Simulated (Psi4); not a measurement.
# doublet C4H8O+ at 3 levels

We compute a comparison of 3 runs (UB3LYP/6-31G*, UM06-L/6-31G*, UPBE0/6-31G*) of doublet C4H8O+. 

The results are computed with Psi4 1.11.

### 1 The structure to begin with

C4H8O+ has 13 atoms, charge +1, and is taken as a doublet. SMILES of the parent species: `CCCC=O`. Geometry: relaxed at PBE0-D4/def2-TZVP. This is one conformer, not always the lowest. That shape belongs to the parent species and isn't relaxed for this state.

Bond lengths: C1–C2 1.520 Å, C2–C3 1.518 Å, C3–C4 1.499 Å, C4–O5 1.201 Å, C1–H6 1.092 Å, C1–H7 1.094 Å, C1–H8 1.091 Å, C2–H9 1.094 Å, C2–H10 1.094 Å, C3–H11 1.099 Å, C3–H12 1.099 Å, C4–H13 1.113 Å. Some angles: C1–C2–C3 113.0°, C2–C3–C4 115.1°, C3–C4–O5 125.2°, C1–C2–H9 109.7°, C1–C2–H10 109.6°, C3–C2–H9 108.7°, C3–C2–H10 108.7°, C2–C1–H6 111.1°, C2–C1–H7 111.1°, C2–C1–H8 111.1°.

### 2 Energy and forces at UB3LYP/6-31G(d) (spherical functions) (run 1)

Contents of c4h8o.xyz:

```xyz
13
C4H8O
C     -1.358800     0.247600     0.768800
C      0.157400     0.343500     0.817500
C      0.841700    -0.545800    -0.204400
C      0.730100    -0.083300    -1.626300
O      0.239700     0.954200    -1.979300
H     -1.817000     0.888100     1.525300
H     -1.694400    -0.776900     0.955600
H     -1.740200     0.557700    -0.205500
H      0.513100     0.070500     1.815300
H      0.465500     1.378500     0.645000
H      0.464500    -1.576800    -0.164500
H      1.919000    -0.637400    -0.005700
H      1.164600    -0.781200    -2.376600
```

Contents of run.py:

```python
import psi4

psi4.set_memory(1600000000)
psi4.set_num_threads(1)
psi4.set_output_file('output.dat', False)

with open('c4h8o.xyz') as f:
    atoms = ''.join(f.readlines()[2:])
geom = psi4.geometry('1 2\n' + atoms + 'symmetry c1')

psi4.set_options({
    'basis': '6-31G*',
    'reference': 'uks',
    'puream': True,
    'e_convergence': 1e-09,
    'd_convergence': 1e-08,
    'scf_type': 'pk',
    'dft_radial_points': 99,
    'dft_spherical_points': 590,
    'maxiter': 200,
})

energy_value, wavefunction = psi4.gradient("b3lyp", return_wfn=True)
psi4.oeprop(wavefunction, "DIPOLE", "LOWDIN_CHARGES", "MULLIKEN_CHARGES")
print('gradient / Eh bohr^-1')
print(energy_value.np.round(6))
print(f'energy = {wavefunction.energy():.10f} Eh')
```

Command:

```
$ python run.py
```

output.dat:

```text
[...]
  Running in c1 symmetry.
[...]
  Nuclear repulsion =  176.442068377015090
[...]
  Multiplicity = 2
[...]
  Nalpha       = 20
  Nbeta        = 19
[...]
    Number of basis functions: 86
[...]
   @UKS iter   1:  -231.83439815416665   -7.57326e-02   8.12980e-03 DIIS/ADIIS
[...]
   @UKS iter  17:  -232.09958659675829   -5.91172e-12   8.19670e-09 DIIS
[...]
   @S^2 Observed:                7.561615899E-01
[...]
  @UKS Final Energy:  -232.09958659675829
   => Energetics <=
    Nuclear Repulsion Energy =            176.4420683770150902
    One-Electron Energy =                -653.3643742780341199
    Two-Electron Energy =                 271.4690852736151783
    DFT Exchange-Correlation Energy =     -26.6463659693543846
    Empirical Dispersion Energy =           0.0000000000000000
    VV10 Nonlocal Energy =                  0.0000000000000000
    Total Energy =                       -232.0995865967582574
[...]
  -Total Gradient:
     Atom            X                  Y                   Z
    ------   -----------------  -----------------  -----------------
       1       -0.002444836154     0.007107071003    -0.008288389275
       2        0.009910454970    -0.013823408160     0.009010470371
       3       -0.003813871443     0.010304524705    -0.029533569627
       4       -0.000232779343    -0.003132916326     0.005129573067
       5        0.001037354749     0.002093733887     0.006948458036
       6        0.001472351375    -0.002967943701     0.000584807331
       7        0.001461098360     0.000865263849     0.000401510207
       8        0.004025359765    -0.004731216963     0.005808500125
       9       -0.004641284108     0.006197439792    -0.002444609816
      10       -0.002336010940    -0.001910778192    -0.003798762696
      11        0.000452826923     0.002775892447     0.005643870631
      12       -0.005000048011    -0.000543732046     0.006161466593
[...]
 Multipole Moments:
 ------------------------------------------------------------------------------------
     Multipole            Electronic (a.u.)      Nuclear  (a.u.)        Total (a.u.)
 ------------------------------------------------------------------------------------
 L = 1.  Multiply by 2.5417464519 to convert [e a0] to [Debye]
 Dipole X            :          2.4149325           -1.4645418            0.9503907
 Dipole Y            :          1.3197393           -2.2679746           -0.9482353
 Dipole Z            :         -5.9788556            5.4153638           -0.5634918
 Magnitude           :                                                    1.4559930
[...]
```

Standard output:

```text
gradient / Eh bohr^-1
[[-0.002445  0.007107 -0.008288]
 [ 0.00991  -0.013823  0.00901 ]
 [-0.003814  0.010305 -0.029534]
 [-0.000233 -0.003133  0.00513 ]
 [ 0.001037  0.002094  0.006948]
 [ 0.001472 -0.002968  0.000585]
 [ 0.001461  0.000865  0.000402]
 [ 0.004025 -0.004731  0.005809]
 [-0.004641  0.006197 -0.002445]
 [-0.002336 -0.001911 -0.003799]
 [ 0.000453  0.002776  0.005644]
 [-0.005    -0.000544  0.006161]
 [ 0.000112 -0.002238  0.004376]]
energy = -232.0995865968 Eh
```

Wall time 61 s (1 thread of AMD EPYC 9R14 (Zen 4), shared host); peak memory 0.88 GiB.

### 3 A single-point energy at UM06-L/6-31G(d) (spherical functions) (run 2)

Contents of calc.inp:

```
memory 1.6 GB

molecule system {
  1 2
  C     -1.358800     0.247600     0.768800
  C      0.157400     0.343500     0.817500
  C      0.841700    -0.545800    -0.204400
  C      0.730100    -0.083300    -1.626300
  O      0.239700     0.954200    -1.979300
  H     -1.817000     0.888100     1.525300
  H     -1.694400    -0.776900     0.955600
  H     -1.740200     0.557700    -0.205500
  H      0.513100     0.070500     1.815300
  H      0.465500     1.378500     0.645000
  H      0.464500    -1.576800    -0.164500
  H      1.919000    -0.637400    -0.005700
  H      1.164600    -0.781200    -2.376600
  units angstrom
  symmetry c1
  no_reorient
  no_com
}

set globals {
  basis                6-31G*
  reference            uks
  puream               true
  e_convergence        1e-09
  d_convergence        1e-08
  scf_type             pk
  dft_radial_points    99
  dft_spherical_points 590
  maxiter              200
}

result, w = energy('m06-l', return_wfn=True)
oeprop(w, 'DIPOLE', 'WIBERG_LOWDIN_INDICES', 'MAYER_INDICES', title='M06-L')
```

Command:

```
$ psi4 -i calc.inp -o calc.out -n 1
```

calc.out:

```text
[...]
  Running in c1 symmetry.
[...]
  Nuclear repulsion =  176.442068377015090
[...]
  Multiplicity = 2
[...]
  Nalpha       = 20
  Nbeta        = 19
[...]
    Number of basis functions: 86
[...]
   @UKS iter   1:  -231.80191944263441   -7.89237e-02   8.02002e-03 DIIS/ADIIS
[...]
   @UKS iter  17:  -232.06884025312917   -5.85487e-12   7.87923e-09 DIIS
[...]
   @S^2 Observed:                7.549966452E-01
[...]
    Orbital Energies [Eh]
    ---------------------
    Alpha Occupied:
       1A    -19.343969     2A    -10.436355     3A    -10.317773
       4A    -10.264152     5A    -10.227405     6A     -1.358108
       7A     -1.006561     8A     -0.908285     9A     -0.820932
      10A     -0.761790    11A     -0.739499    12A     -0.688865
      13A     -0.681517    14A     -0.620157    15A     -0.606529
      16A     -0.574158    17A     -0.551944    18A     -0.519924
      19A     -0.507824    20A     -0.498168
    Alpha Virtual:
      21A     -0.325439    22A     -0.115729    23A     -0.093445
      24A     -0.066959    25A     -0.051383    26A     -0.028069
[...]
  @UKS Final Energy:  -232.06884025312917
   => Energetics <=
    Nuclear Repulsion Energy =            176.4420683770150902
    One-Electron Energy =                -653.4016133015196601
    Two-Electron Energy =                 277.8022876557844256
    DFT Exchange-Correlation Energy =     -32.9115829844089802
    Empirical Dispersion Energy =           0.0000000000000000
    VV10 Nonlocal Energy =                  0.0000000000000000
    Total Energy =                       -232.0688402531291672
[...]
 Multipole Moments:
 ------------------------------------------------------------------------------------
     Multipole            Electronic (a.u.)      Nuclear  (a.u.)        Total (a.u.)
 ------------------------------------------------------------------------------------
 L = 1.  Multiply by 2.5417464519 to convert [e a0] to [Debye]
 Dipole X            :         -5.4030763            6.4536037            1.0505274
 Dipole Y            :        -12.9377444           12.3363211           -0.6014232
 Dipole Z            :         27.3945872          -28.5573522           -1.1627651
 Magnitude           :                                                    1.6784935
[...]
```

Run time: 2 min. Hardware: 1 thread of AMD EPYC 9R14 (Zen 4), shared host; peak memory 1 GiB.

### 4 Energy and gradient at UPBE0/6-31G(d) (spherical functions) (run 3)

Contents of input.json:

```json
{
 "schema_name": "qcschema_input",
 "schema_version": 1,
 "molecule": {
  "schema_name": "qcschema_molecule",
  "schema_version": 2,
  "symbols": ["C", "C", "C", "C", "O", "H", "H", "H", "H", "H", "H", "H", "H"],
  "geometry": [-2.56775986, 0.46789619, 1.45282144, 0.29744289, 0.64912092, 1.54485111, 1.59058248, -1.03141252, -0.38626002, 1.37968904, -0.15741419, -3.0732616, 0.45296735, 1.80317667, -3.74033492, -3.43363237, 1.67826577, 2.88239926, -3.20195195, -1.46812823, 1.80582228, -3.2885014, 1.05390026, -0.38833872, 0.96961847, 0.13322569, 3.43041983, 0.87966751, 2.60498746, 1.21887335, 0.87777778, -2.97972015, -0.31085995, 3.62638443, -1.20451143, -0.01077144, 2.20077504, -1.47625405, -4.49112311],
  "molecular_charge": 1,
  "molecular_multiplicity": 2,
  "fix_symmetry": "c1",
  "fix_com": true,
  "fix_orientation": true
 },
 "driver": "gradient",
 "model": {
  "method": "pbe0",
  "basis": "6-31G*"
 },
 "keywords": {
  "reference": "uks",
  "puream": true,
  "e_convergence": 1e-09,
  "d_convergence": 1e-08,
  "scf_type": "pk",
  "dft_radial_points": 99,
  "dft_spherical_points": 590,
  "maxiter": 200
 }
}
```

Command:

```
$ psi4 --qcschema input.json -n 1 --memory 1600MB
```

stdout:

```text
[...]
  Running in c1 symmetry.
[...]
  Nuclear repulsion =  176.442068397594483
[...]
  Multiplicity = 2
[...]
  Nalpha       = 20
  Nbeta        = 19
[...]
    Number of basis functions: 86
[...]
   @UKS iter   1:  -231.61006136547289   -1.09570e-01   7.30309e-03 DIIS/ADIIS
[...]
   @UKS iter  17:  -231.82330523766137   -2.27374e-12   3.72685e-09 DIIS
[...]
   @S^2 Observed:                7.575057737E-01
[...]
  @UKS Final Energy:  -231.82330523766137
   => Energetics <=
    Nuclear Repulsion Energy =            176.4420683975944826
    One-Electron Energy =                -653.2865669799457464
    Two-Electron Energy =                 269.8039009626908751
    DFT Exchange-Correlation Energy =     -24.7827076180009485
    Empirical Dispersion Energy =           0.0000000000000000
    VV10 Nonlocal Energy =                  0.0000000000000000
    Total Energy =                       -231.8233052376613443
[...]
 Multipole Moments:
 ------------------------------------------------------------------------------------
     Multipole            Electronic (a.u.)      Nuclear  (a.u.)        Total (a.u.)
 ------------------------------------------------------------------------------------
 L = 1.  Multiply by 2.5417464519 to convert [e a0] to [Debye]
 Dipole X            :         -5.2602629            6.4536036            1.1933407
 Dipole Y            :        -12.9218078           12.3363211           -0.5854867
 Dipole Z            :         27.0539649          -28.5573523           -1.5033874
 Magnitude           :                                                    2.0067462
[...]
  -Total Gradient:
     Atom            X                  Y                   Z
    ------   -----------------  -----------------  -----------------
       1       -0.005295990597     0.006174744065    -0.005897744810
       2        0.010444192938    -0.010282259332     0.009765925412
       3        0.000163760257     0.004340736072    -0.026631511668
       4        0.000937906703    -0.004082444700     0.000904559313
       5       -0.001474057150     0.006988670347     0.004474099311
       6        0.000756487345    -0.002334996835     0.000576574351
       7        0.001246401255     0.000667053621     0.000235588457
       8        0.003762791261    -0.003998363081     0.004950800382
       9       -0.004365718533     0.005481202413    -0.001480536050
      10       -0.002356787103    -0.001963743768    -0.003646013547
      11        0.000670680780     0.002793863464     0.005895405908
      12       -0.005076527086    -0.000702455520     0.006292785873
[...]
```

Wall time 61 s (1 thread of AMD EPYC 9R14 (Zen 4), shared host); peak memory 0.88 GiB.

### 5 Overview of the runs

| run | level | task | energy (Eh) | HOMO energy (eV) | LUMO energy (eV) | ⟨S²⟩ | wall time |
| --- | --- | --- | --- | --- | --- | --- | --- |
| 1 | UB3LYP/6-31G* (spherical functions) | gradient | -232.099587 | -14.30 | -12.31 | 0.756 | 61 s |
| 2 | UM06-L/6-31G* (spherical functions) | energy | -232.068840 | -13.51 | -12.82 | 0.755 | 2 min |
| 3 | UPBE0/6-31G* (spherical functions) | gradient | -231.823305 | -14.46 | -12.04 | 0.758 | 61 s |

### 6 Outcome

| quantity | value |
| --- | --- |
| run 3: total energy | -231.82331 Eh |
| run 3: HOMO energy (highest over α and β) | -14.46 eV |
| run 3: LUMO energy (lowest over α and β) | -12.04 eV |
| run 3: ⟨S²⟩ | 0.758 |
| run 3: largest force on an atom | 1.388 eV/Å |

**Reading.** Totals of different functionals can't be ranked against each other. All runs together took 4 min, the longest 2 min.
